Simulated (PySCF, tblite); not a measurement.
# CH₃AlCl₂: metal-cation adducts

Aim: compute the metal-cation adducts of CH₃AlCl₂ (`[CH3][Al]([Cl])[Cl]`).

Computed with tblite 0.8.0 and PySCF 2.14.0 and routines of our own; the level stands in each step. Atoms count from 0.

## Step 1: The system as given

7 atoms, charge 0, multiplicity 1; geometry from: start built from the parent or by distance geometry.

## Step 2: Relaxing the molecule with GFN2-xTB

The job: settings as JSON, then the geometry in Å.

```
{"job": {"kind": "relax", "xc": "GFN2-xTB", "basis": "xTB"}, "charge": 0, "multiplicity": 1}
C     -0.983900    -0.173400    -0.007800
Al     0.969800     0.106200    -0.062000
Cl     2.441900    -1.562900     0.012200
Cl     1.637400     2.233500     0.007800
H     -1.428000     0.189900     0.970600
H     -1.175400    -1.251800    -0.170300
H     -1.455100     0.468400    -0.804600
```

Command:

```bash
$ OMP_NUM_THREADS=1 python redox_run.py task.json out
```

One launch serves the whole session: the jobs run in the order shown.

The program printed:

```text
step      E/eV     max force
  0    -379.53693    2.117
  1    -379.74304    1.846
  2    -380.01742    1.744
  3    -380.06193    0.813
  4    -380.08515    0.400
  5    -380.09473    0.303
  6    -380.10055    0.356
  7    -380.10497    0.221
  8    -380.10711    0.149
  9    -380.10932    0.129
 10    -380.11051    0.084
 11    -380.11123    0.083
 12    -380.11199    0.104
 13    -380.11310    0.120
 14    -380.11429    0.111
 15    -380.11501    0.076
 16    -380.11525    0.048
 17    -380.11539    0.044
 18    -380.11561    0.057
 19    -380.11588    0.053
 20    -380.11607    0.035
 21    -380.11614    0.019
 22    -380.11617    0.018
 23    -380.11620    0.017
 24    -380.11623    0.016
 25    -380.11626    0.011
 26    -380.11627    0.013
 27    -380.11629    0.016
 28    -380.11633    0.024
 29    -380.11639    0.032
 30    -380.11646    0.028
 31    -380.11650    0.018
 32    -380.11652    0.017
 33    -380.11653    0.014
 34    -380.11655    0.012
 35    -380.11656    0.009
```

Hardware: 1 thread of Arm Neoverse V1, shared host.

Along the way: (not every step is listed)

| step | energy from step 0 (eV) | largest force (eV/Å) |
| --- | --- | --- |
| 0 | 0.0000 | 2.1171 |
| 1 | -0.2061 | 1.8463 |
| 2 | -0.4805 | 1.7444 |
| 3 | -0.5250 | 0.8132 |
| 4 | -0.5482 | 0.3997 |
| 5 | -0.5578 | 0.3031 |
| 6 | -0.5636 | 0.3562 |
| 7 | -0.5680 | 0.2215 |
| 8 | -0.5702 | 0.1487 |
| 10 | -0.5736 | 0.0843 |
| 12 | -0.5751 | 0.1038 |
| 14 | -0.5774 | 0.1111 |
| 16 | -0.5783 | 0.0484 |
| 18 | -0.5787 | 0.0569 |
| 20 | -0.5791 | 0.0350 |
| 22 | -0.5792 | 0.0179 |
| 24 | -0.5793 | 0.0164 |
| 26 | -0.5793 | 0.0128 |
| 28 | -0.5794 | 0.0240 |
| 30 | -0.5795 | 0.0275 |
| 31 | -0.5796 | 0.0184 |
| 32 | -0.5796 | 0.0175 |
| 33 | -0.5796 | 0.0144 |
| 34 | -0.5796 | 0.0120 |
| 35 | -0.5796 | 0.0091 |

Close pairs (by a distance rule), those that changed most:

| bond | before (Å) | after (Å) | change (Å) |
| --- | --- | --- | --- |
| Al1–Cl3 | 2.231 | 2.036 | -0.195 |
| Al1–Cl2 | 2.227 | 2.035 | -0.191 |
| C0–H4 | 1.134 | 1.093 | -0.041 |
| C0–H6 | 1.126 | 1.092 | -0.034 |
| C0–H5 | 1.107 | 1.091 | -0.016 |
| C0–Al1 | 1.974 | 1.989 | +0.014 |

The next job starts from the end point, and lists it.

## Step 3: Harmonic vibrations with GFN2-xTB

The job: settings as JSON, then the geometry in Å.

```
{"job": {"kind": "ir", "xc": "GFN2-xTB", "basis": "xTB"}, "charge": 0, "multiplicity": 1}
C     -0.964190    -0.169112    -0.010582
Al     0.996290     0.163712    -0.009745
Cl     2.337407    -1.367503    -0.005742
Cl     1.728985     2.063064    -0.007284
H     -1.422467     0.136151     0.933352
H     -1.202172    -1.222941    -0.163195
H     -1.467185     0.406438    -0.790960
```

The program printed:

```text
mode    cm-1     km/mol
  1      35.9      0.00
  2     115.2      4.36
  3     127.0      9.31
  4     195.6      1.85
  5     422.8      6.20
  6     570.8      2.63
  7     592.7     34.11
  8     653.7    267.96
  9     661.2    102.03
 10    1287.9      3.78
 11    1436.7      4.03
 12    1447.9      1.04
 13    2952.2      4.47
 14    2966.0     13.36
 15    2976.4     18.10
ZPE 98.344  H(298)-E 118.073  G(298)-E 15.496 kJ/mol  S 344.04 J/(mol K)
```

Which atoms move in the most intense modes:

| cm⁻¹ | km/mol | atoms |
| --- | --- | --- |
| 127 | 9.3 | Cl2 35 %, Cl3 32 %, Al1 20 % |
| 423 | 6.2 | Cl2 32 %, Cl3 31 %, C0 25 % |
| 593 | 34.1 | H4 41 %, H6 30 %, C0 17 % |
| 654 | 268.0 | Al1 33 %, H5 26 %, H6 14 %, C0 12 % |
| 661 | 102.0 | Al1 49 %, C0 35 % |
| 2952 | 4.5 | H4 63 %, H6 28 % |
| 2966 | 13.4 | H6 65 %, H4 30 % |
| 2976 | 18.1 | H5 93 % |

## Step 4: Optimising the geometry at PBE0-D3(BJ)/def2-SVP

Settings changed since step 3:

```diff
@@ -1,2 +1,2 @@
-{"job": {"kind": "ir", "xc": "GFN2-xTB", "basis": "xTB"}, "charge": 0, "multiplicity": 1}
+{"job": {"xc": "PBE0", "basis": "def2-SVP", "d3": "d3bj", "grid": 1, "kind": "geom"}, "charge": 0, "multiplicity": 1}
 C     -0.964190    -0.169112    -0.010582
```

The program printed:

```text
step   0  E = -1202.03647788  max force = 0.040487
step   1  E = -1202.03532277  max force = 0.016645
step   2  E = -1202.03771351  max force = 0.012514
step   3  E = -1202.04013639  max force = 0.004073
step   4  E = -1202.04040771  max force = 0.000663
step   5  E = -1202.04042307  max force = 0.000365
step   6  E = -1202.04042967  max force = 0.000205
optimisation converged
```

It took 15 s on 1 thread of Arm Neoverse V1, shared host.

The steps of the relaxation: (the energy doesn't fall at every step)

| step | energy from step 0 (eV) | largest force component (eV/Å) |
| --- | --- | --- |
| 0 | 0.0000 | 2.0819 |
| 1 | 0.0314 | 0.8559 |
| 2 | -0.0336 | 0.6435 |
| 3 | -0.0996 | 0.2094 |
| 4 | -0.1069 | 0.0341 |
| 5 | -0.1074 | 0.0188 |
| 6 | -0.1075 | 0.0105 |

Close pairs (by a distance rule), those that changed most:

| bond | before (Å) | after (Å) | change (Å) |
| --- | --- | --- | --- |
| Al1–Cl2 | 2.035 | 2.098 | +0.063 |
| Al1–Cl3 | 2.036 | 2.098 | +0.062 |
| C0–Al1 | 1.989 | 1.931 | -0.058 |
| C0–H4 | 1.093 | 1.103 | +0.010 |
| C0–H6 | 1.092 | 1.102 | +0.009 |
| C0–H5 | 1.091 | 1.100 | +0.009 |

The end geometry stands in the next job.

| at the end point | value |
| --- | --- |
| point group (found at 0.08 Å tolerance) | C1 |
| rotational constants (GHz, main isotopes) | 3.902, 2.261, 1.444 |
| dipole moment (D) | 2.15 |

## Step 5: Single point (CH₃AlCl₂): wB97X-D3(BJ)/def2-TZVP

Geometry: PBE0-D3(BJ)/def2-SVP.

The job: settings as JSON, then the geometry in Å.

```
{"job": {"kind": "sp", "xc": "wB97X", "basis": "def2-TZVP", "d3": "d3bj", "grid": 2}, "charge": 0, "multiplicity": 1}
C     -0.791471    -0.179421     0.533905
Al     0.764849     0.156075    -0.558527
Cl     2.058335    -1.367708    -1.196348
Cl     1.281531     2.095775    -1.167297
H     -0.618499     0.199506     1.555324
H     -1.024098    -1.252323     0.605636
H     -1.673033     0.350961     0.140331
```

The program printed:

```text
coarse grid: 7824 points
cycle   1  E = -1202.9746615626  dE =  1.291e-01  |g| = 3.768e-01  |ddm| = 1.995e+00
cycle   2  E = -1203.0050668822  dE = -3.041e-02  |g| = 2.722e-01  |ddm| = 5.679e-01
cycle   3  E = -1203.0207231671  dE = -1.566e-02  |g| = 2.443e-02  |ddm| = 2.184e-01
cycle   4  E = -1203.0209948408  dE = -2.717e-04  |g| = 7.096e-03  |ddm| = 4.099e-02
cycle   5  E = -1203.0210278075  dE = -3.297e-05  |g| = 2.296e-03  |ddm| = 1.685e-02
cycle   6  E = -1203.0210296768  dE = -1.869e-06  |g| = 6.410e-04  |ddm| = 2.524e-03
final grid: 62712 points
cycle   7  E = -1203.0109931280  dE = -2.978e-05  |g| = 6.495e-03  |ddm| = 1.571e-02
cycle   8  E = -1203.0109954670  dE = -2.339e-06  |g| = 3.131e-03  |ddm| = 4.444e-03
cycle   9  E = -1203.0109964792  dE = -1.012e-06  |g| = 2.730e-04  |ddm| = 1.861e-03
cycle  10  E = -1203.0109964970  dE = -1.786e-08  |g| = 8.532e-05  |ddm| = 2.410e-04
cycle  11  E = -1203.0109964991  dE = -2.053e-09  |g| = 1.483e-05  |ddm| = 8.630e-05
converged SCF energy = -1203.0109964991
```

It took 4.7 s on 1 thread of Arm Neoverse V1, shared host; peak memory 0.61 GiB.

## Step 6: Geometry optimisation with GFN2-xTB

This step treats CH₃AlCaCl₂ (+2), `[CH3][Al]([Cl])[Cl].[Ca+2]`.

The job: settings as JSON, then the geometry in Å.

```
{"job": {"kind": "relax", "xc": "GFN2-xTB", "basis": "xTB"}, "charge": 2, "multiplicity": 1}
C     -0.775200    -0.185500     0.528600
Al     0.754100     0.164700    -0.581500
Cl     2.075800    -1.375300    -1.193200
Cl     1.279000     2.110400    -1.187900
H     -0.621700     0.195700     1.566700
H     -1.035100    -1.254000     0.596900
H     -1.672600     0.356800     0.129300
Ca     4.009300    -3.114000    -2.486600
```

The program printed:

```text
step      E/eV     max force
  0    -364.96429    2.609
  1    -365.12405    1.517
  2    -365.19345    0.480
  3    -365.20388    0.470
  4    -365.24317    0.478
  5    -365.25659    0.517
  6    -365.29759    0.556
  7    -365.33564    0.765
  8    -365.38168    0.793
  9    -365.41629    0.556
 10    -365.43416    0.412
 11    -365.44369    0.337
 12    -365.45774    0.480
 13    -365.46739    0.376
 14    -365.47686    0.326
 15    -365.48551    0.322
 16    -365.49467    0.377
 17    -365.50667    0.441
 18    -365.52093    0.372
 19    -365.53275    0.368
 20    -365.54193    0.390
 21    -365.55304    0.377
 22    -365.56678    0.427
 23    -365.57774    0.282
 24    -365.58172    0.146
 25    -365.58376    0.153
 26    -365.58626    0.142
 27    -365.58841    0.132
 28    -365.58994    0.141
 29    -365.59073    0.069
 30    -365.59128    0.073
 31    -365.59196    0.093
 32    -365.59325    0.115
 33    -365.59536    0.143
 34    -365.59866    0.161
 35    -365.60281    0.197
 36    -365.60809    0.230
 37    -365.61809    0.350
 38    -365.63264    0.559
 39    -365.64544    0.786
 40    -365.67521    0.923
 41    -365.72120    1.055
 42    -365.78073    1.667
 43    -365.85372    1.524
 44    -365.95209    0.562
 45    -366.01072    0.700
 46    -366.06605    0.895
 47    -366.11026    0.753
 48    -366.15423    0.722
 49    -366.19117    0.420
 50    -366.21460    0.326
 51    -366.22335    0.312
 52    -366.22760    0.173
 53    -366.23018    0.125
 54    -366.23213    0.110
 55    -366.23420    0.098
 56    -366.23577    0.072
 57    -366.23625    0.033
 58    -366.23641    0.030
 59    -366.23652    0.034
 60    -366.23666    0.034
 61    -366.23682    0.025
 62    -366.23697    0.024
 63    -366.23706    0.018
 64    -366.23709    0.013
 65    -366.23710    0.013
 66    -366.23712    0.014
 67    -366.23717    0.027
 68    -366.23725    0.044
 69    -366.23740    0.054
 70    -366.23755    0.041
 71    -366.23762    0.017
 72    -366.23764    0.012
 73    -366.23766    0.014
 74    -366.23769    0.025
 75    -366.23776    0.036
 76    -366.23788    0.041
 77    -366.23800    0.029
 78    -366.23806    0.014
 79    -366.23807    0.009
```

Relaxation path: (not every step is listed)

| step | energy from step 0 (eV) | largest force (eV/Å) |
| --- | --- | --- |
| 0 | 0.0000 | 2.6095 |
| 1 | -0.1598 | 1.5175 |
| 2 | -0.2292 | 0.4796 |
| 3 | -0.2396 | 0.4700 |
| 4 | -0.2789 | 0.4780 |
| 5 | -0.2923 | 0.5166 |
| 6 | -0.3333 | 0.5555 |
| 7 | -0.3714 | 0.7647 |
| 8 | -0.4174 | 0.7933 |
| 14 | -0.5126 | 0.3264 |
| 20 | -0.5776 | 0.3898 |
| 26 | -0.6220 | 0.1417 |
| 32 | -0.6290 | 0.1148 |
| 38 | -0.6683 | 0.5593 |
| 44 | -0.9878 | 0.5620 |
| 50 | -1.2503 | 0.3259 |
| 56 | -1.2715 | 0.0721 |
| 62 | -1.2727 | 0.0239 |
| 68 | -1.2730 | 0.0439 |
| 74 | -1.2734 | 0.0253 |
| 75 | -1.2735 | 0.0365 |
| 76 | -1.2736 | 0.0414 |
| 77 | -1.2737 | 0.0288 |
| 78 | -1.2738 | 0.0141 |
| 79 | -1.2738 | 0.0092 |

Close pairs (by a distance rule), those that changed most:

| bond | before (Å) | after (Å) | change (Å) |
| --- | --- | --- | --- |
| Cl3–Ca7 | 6.036 | 2.528 | -3.508 |
| Al1–Ca7 | 4.998 | 3.277 | -1.721 |
| Cl2–Ca7 | 2.904 | 2.528 | -0.376 |
| C0–Al1 | 1.922 | 1.953 | +0.031 |
| C0–H6 | 1.122 | 1.100 | -0.022 |
| Al1–Cl3 | 2.105 | 2.126 | +0.021 |
| C0–H4 | 1.116 | 1.100 | -0.016 |
| Al1–Cl2 | 2.120 | 2.125 | +0.006 |

The final coordinates are the input of the step that follows.

## Step 7: Infrared spectrum with GFN2-xTB

The job: settings as JSON, then the geometry in Å.

```
{"job": {"kind": "ir", "xc": "GFN2-xTB", "basis": "xTB"}, "charge": 2, "multiplicity": 1}
C     -0.804428    -0.166172     0.551454
Al     0.790185    -0.440281    -0.542452
Cl     1.901705    -2.218256    -0.889041
Cl     1.909532     0.964943    -1.678513
H     -0.509680     0.011439     1.596617
H     -1.426346    -1.072048     0.498436
H     -1.347381     0.708981     0.164688
Ca     3.499952    -0.889953    -2.328950
```

The program printed:

```text
mode    cm-1     km/mol
  1      19.1      0.27
  2      41.8     10.21
  3      65.8      0.21
  4     118.7      0.48
  5     167.3      0.01
  6     189.1     10.58
  7     217.4     26.48
  8     344.1      2.04
  9     385.5     16.80
 10     627.8     44.65
 11     636.9     80.62
 12     680.3      0.62
 13    1145.6      2.08
 14    1273.1     22.38
 15    1286.4     15.02
 16    2871.8    272.43
 17    2874.9     87.24
 18    2882.4     32.10
ZPE 94.672  H(298)-E 120.669  G(298)-E 2.454 kJ/mol  S 396.49 J/(mol K)
```

Which atoms move in the most intense modes:

| cm⁻¹ | km/mol | atoms |
| --- | --- | --- |
| 217 | 26.5 | Ca7 32 %, Cl2 31 %, Cl3 31 % |
| 386 | 16.8 | Al1 54 %, Cl2 21 %, Cl3 21 % |
| 628 | 44.6 | H4 52 %, H5 24 %, C0 12 %, H6 11 % |
| 637 | 80.6 | H6 45 %, H5 32 %, C0 13 % |
| 1273 | 22.4 | H6 46 %, H5 36 %, H4 11 % |
| 2872 | 272.4 | H6 47 %, H5 39 %, H4 12 % |
| 2875 | 87.2 | H4 80 % |
| 2882 | 32.1 | H5 45 %, H6 44 % |

## Step 8: Relaxing the molecule at PBE0-D3(BJ)/def2-SVP

This step treats CH3AlCaCl2 (+2), `[CH3][Al]([Cl])[Cl].[Ca+2]`.

Settings changed since step 7:

```diff
@@ -1,2 +1,2 @@
-{"job": {"kind": "ir", "xc": "GFN2-xTB", "basis": "xTB"}, "charge": 2, "multiplicity": 1}
+{"job": {"xc": "PBE0", "basis": "def2-SVP", "d3": "d3bj", "grid": 1, "kind": "geom"}, "charge": 2, "multiplicity": 1}
 C     -0.804428    -0.166172     0.551454
```

The program printed:

```text
step   0  E = -1878.79613270  max force = 0.044692
step   1  E = -1878.80701082  max force = 0.003406
step   2  E = -1878.80702931  max force = 0.001536
step   3  E = -1878.80700365  max force = 0.000590
step   4  E = -1878.80698205  max force = 0.000408
step   5  E = -1878.80698351  max force = 0.000419
step   6  E = -1878.80698501  max force = 0.000428
step   7  E = -1878.80698642  max force = 0.000437
step   8  E = -1878.80698775  max force = 0.000448
step   9  E = -1878.80698901  max force = 0.000456
step  10  E = -1878.80699019  max force = 0.000463
step  11  E = -1878.80699129  max force = 0.000473
step  12  E = -1878.80699233  max force = 0.000480
step  13  E = -1878.80699330  max force = 0.000485
step  14  E = -1878.80699421  max force = 0.000491
step  15  E = -1878.80699506  max force = 0.000499
step  16  E = -1878.80699585  max force = 0.000503
step  17  E = -1878.80699658  max force = 0.000507
step  18  E = -1878.80699726  max force = 0.000512
step  19  E = -1878.80699789  max force = 0.000514
step  20  E = -1878.80699846  max force = 0.000516
step  21  E = -1878.80699899  max force = 0.000517
step  22  E = -1878.80699948  max force = 0.000521
step  23  E = -1878.80699992  max force = 0.000521
step  24  E = -1878.80700032  max force = 0.000521
step  25  E = -1878.80700068  max force = 0.000535
step  26  E = -1878.80700100  max force = 0.000544
step  27  E = -1878.80700114  max force = 0.000549
step  28  E = -1878.80700121  max force = 0.000551
step  29  E = -1878.80700124  max force = 0.000552
step  30  E = -1878.80700128  max force = 0.000554
step  31  E = -1878.80700131  max force = 0.000555
step  32  E = -1878.80700134  max force = 0.000555
step  33  E = -1878.80700138  max force = 0.000556
step  34  E = -1878.80700141  max force = 0.000557
step  35  E = -1878.80700144  max force = 0.000557
step  36  E = -1878.80700147  max force = 0.000560
step  37  E = -1878.80700150  max force = 0.000560
step  38  E = -1878.80700152  max force = 0.000561
step  39  E = -1878.80700155  max force = 0.000562
step  40  E = -1878.80700158  max force = 0.000563
step  41  E = -1878.80700160  max force = 0.000563
step  42  E = -1878.80700163  max force = 0.000564
step  43  E = -1878.80700166  max force = 0.000565
step  44  E = -1878.80700168  max force = 0.000565
step  45  E = -1878.80700170  max force = 0.000565
optimisation not converged
```

It took 3 min on 1 thread of Arm Neoverse V1, shared host.

Along the way: (not every step is listed)

| step | energy from step 0 (eV) | largest force component (eV/Å) |
| --- | --- | --- |
| 0 | 0.0000 | 2.2982 |
| 1 | -0.2960 | 0.1751 |
| 2 | -0.2965 | 0.0790 |
| 3 | -0.2958 | 0.0303 |
| 4 | -0.2952 | 0.0210 |
| 5 | -0.2953 | 0.0215 |
| 6 | -0.2953 | 0.0220 |
| 7 | -0.2953 | 0.0225 |
| 8 | -0.2954 | 0.0230 |
| 11 | -0.2955 | 0.0243 |
| 14 | -0.2956 | 0.0252 |
| 17 | -0.2956 | 0.0261 |
| 20 | -0.2957 | 0.0265 |
| 23 | -0.2957 | 0.0268 |
| 26 | -0.2957 | 0.0280 |
| 29 | -0.2957 | 0.0284 |
| 32 | -0.2958 | 0.0285 |
| 35 | -0.2958 | 0.0286 |
| 38 | -0.2958 | 0.0288 |
| 40 | -0.2958 | 0.0290 |
| 41 | -0.2958 | 0.0290 |
| 42 | -0.2958 | 0.0290 |
| 43 | -0.2958 | 0.0291 |
| 44 | -0.2958 | 0.0291 |
| 45 | -0.2958 | 0.0291 |

Distances of close pairs at the start and the end, largest changes first:

| bond | before (Å) | after (Å) | change (Å) |
| --- | --- | --- | --- |
| Al1–Ca7 | 3.277 | 3.604 | +0.327 |
| Cl2–Ca7 | 2.528 | 2.675 | +0.146 |
| Cl3–Ca7 | 2.528 | 2.658 | +0.129 |
| Al1–Cl2 | 2.125 | 2.214 | +0.089 |
| Al1–Cl3 | 2.126 | 2.213 | +0.088 |
| C0–Al1 | 1.953 | 1.898 | -0.055 |
| C0–H4 | 1.100 | 1.104 | +0.003 |
| C0–H6 | 1.100 | 1.102 | +0.002 |

The final coordinates are the input of the step that follows.

The optimisation stopped before it met its thresholds, so this geometry is not quite a stationary point, and what follows inherits that.

| at the end point | value |
| --- | --- |
| point group (found at 0.08 Å tolerance) | C1 |
| rotational constants (GHz, main isotopes) | 2.666, 1.203, 0.833 |

## Step 9: Single point (CH3AlCaCl2 (+2)): wB97X-D3(BJ)/def2-TZVP

Geometry: PBE0-D3(BJ)/def2-SVP.

The job: settings as JSON, then the geometry in Å.

```
{"job": {"kind": "sp", "xc": "wB97X", "basis": "def2-TZVP", "d3": "d3bj", "grid": 2}, "charge": 2, "multiplicity": 1}
C     -0.848937    -0.126664     0.551188
Al     0.713430    -0.462725    -0.473269
Cl     1.939336    -2.261899    -0.875103
Cl     1.966258     0.899056    -1.687609
H     -0.565104     0.071773     1.599216
H     -1.518179    -1.001930     0.528101
H     -1.375794     0.755294     0.151104
Ca     3.702442    -0.974745    -2.420542
```

The program printed:

```text
coarse grid: 10248 points
cycle   1  E = -1879.9821505165  dE =  9.429e-01  |g| = 4.002e-01  |ddm| = 2.638e+00
cycle   2  E = -1880.0354721364  dE = -5.332e-02  |g| = 2.432e-01  |ddm| = 7.141e-01
cycle   3  E = -1880.0492137356  dE = -1.374e-02  |g| = 4.262e-02  |ddm| = 2.121e-01
cycle   4  E = -1880.0500027370  dE = -7.890e-04  |g| = 1.037e-02  |ddm| = 6.185e-02
cycle   5  E = -1880.0500710011  dE = -6.826e-05  |g| = 3.559e-03  |ddm| = 1.961e-02
cycle   6  E = -1880.0500777659  dE = -6.765e-06  |g| = 1.329e-03  |ddm| = 6.728e-03
final grid: 75784 points
cycle   7  E = -1880.0372070403  dE = -3.271e-05  |g| = 6.451e-03  |ddm| = 1.673e-02
cycle   8  E = -1880.0372092183  dE = -2.178e-06  |g| = 3.061e-03  |ddm| = 4.606e-03
cycle   9  E = -1880.0372100772  dE = -8.589e-07  |g| = 2.296e-04  |ddm| = 1.934e-03
cycle  10  E = -1880.0372100914  dE = -1.420e-08  |g| = 8.018e-05  |ddm| = 2.645e-04
cycle  11  E = -1880.0372100935  dE = -2.042e-09  |g| = 1.699e-05  |ddm| = 9.199e-05
converged SCF energy = -1880.0372100935
```

It took 8.7 s on 1 thread of Arm Neoverse V1, shared host; peak memory 0.79 GiB.

(Part 1 of 4 ends here.)
